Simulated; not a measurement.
# C₄H₇NO, SMILES C=C(C=N)OC: a ranking of conformers

Program: an electronic-structure code, Python API.

Typed at the interpreter:
```pycon
>>> import dft as az
>>> from rdkit import Chem
>>> from rdkit.Chem import AllChem
>>> rd = Chem.AddHs(Chem.MolFromSmiles("C=C(C=N)OC"))
>>> ids = list(AllChem.EmbedMultipleConfs(rd, numConfs=20, randomSeed=563, pruneRmsThresh=0.4))
>>> field = [energy for _, energy in AllChem.MMFFOptimizeMoleculeConfs(rd)]
>>> distinct = {round(e, 2): i for i, e in zip(ids, field)}
>>> chosen = sorted(distinct.items())[:4]
>>> found = []
>>> for force_field, index in chosen:
...     system = az.Crystal.molecule()
...     for atom, xyz in zip(rd.GetAtoms(), rd.GetConformer(index).GetPositions()):
...         system = system.atom(atom.GetSymbol(), xyz.round(5).tolist())
...     job = (
...         system.calculation()
...         .basis(gaussian="cc-pVDZ")
...         .functional("pbe0")
...     )
...     found.append(job.run(threads=1).report["free_energy_ev"])
...
>>> print("conformer   MMFF (kcal/mol)   this level (eV)")
conformer   MMFF (kcal/mol)   this level (eV)
>>> for (force_field, index), e in zip(chosen, found):
...     print(f"{index:9d} {force_field - chosen[0][0]:17.2f} {(e - min(found)):17.3f}")
...
        0              0.00             0.000
        4              2.08             0.149
        5              2.59             0.185
        3              4.51             0.165
```

The conformers keep their force-field geometries. Finished in 16 s on 1 thread of Arm Neoverse V2 (shared host), peak memory 0.35 GiB.
